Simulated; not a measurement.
Bulk modulus B0 (GPa) of solids drawn from the class of oxides, at two levels: PBE (plane waves, PAW), and LDA (plane waves, PAW).

```
solid                               PBE  LDA  shift (%)
---------------------------------  ----  ---  ---------
cubic perovskite BaZrO3             150  175      +16.7
corundum Ga2O3 (metastable phase)   199  238      +19.6
cuprite Ag2O                       70.2  103        +47
cubic perovskite BaHfO3             155  183      +18.1
rock-salt MgO                       149  172      +15.4
rutile PbO2                         106  140        +32
rock-salt CdO                       126  163        +29
rutile TiO2                         202  242      +19.8
hematite (α-Fe2O3)                  170  279        +64
cubic perovskite KTaO3              188  218      +16.0
```

The shifts run from +15.4 % to +64 %, with a median of +19.7 %.

Of 10 rows, LDA is the larger in 10 and the smaller in 0.

The program's runs of these crystals have no spin polarisation, but for hematite (α-Fe2O3).

Density-functional runs with spin start from opposed moments for hematite (α-Fe2O3). Its closed gap and far stiffer lattice under LDA suggest that iron's high-spin moments have collapsed there, so its shift likely compares two magnetic states and isn't typical of LDA against PBE within one state.

Spin–orbit coupling is left out, also for the solids with elements from indium on (cubic perovskite BaZrO3, cubic perovskite BaHfO3, rutile PbO2, cubic perovskite KTaO3); its size isn't shown.

In the program's fits of the non-cubic solids, shape and atoms are relaxed at each volume.

Each level is taken at its own relaxed cell. Caveats: the gap of the solid is closed in this run (PBE: cuprite Ag2O, rock-salt CdO; LDA: rock-salt CdO, hematite (α-Fe2O3)). The program's density-functional and Hartree–Fock values are scalar-relativistic unless marked +SOC, with PAW data made under PBE.
